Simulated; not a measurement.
For C (R-3m, No. 166; start mp-569416; graphite in a stacking of twelve layers per hexagonal cell, not the usual two), PBE (plane waves, PAW) gives:

| Property | Result |
|---|---|
| lattice parameter a | 2.467 Å |
| c axis length | 53.367 Å |

What does PBE-D4 (plane waves, PAW) give for the same quantities?


- lattice constant a: 2.460 Å (shrinks by 0.3 %)
- lattice parameter c: 40.567 Å (falls by 24 %)

Changes are worked out from the printed values.

Unless a cell is named, each level is at its own relaxed cell (PBE 11.72, PBE-D4 8.86 Å³/atom).

Caveats: the relaxation could not lower the start's symmetry, so the cell can be a saddle point above a distorted one (PBE, PBE-D4). The program's density-functional and Hartree–Fock values are scalar-relativistic unless marked +SOC, with PAW data made under PBE.

A start named mp-… is a Materials Project structure, which can be a computed phase never made.
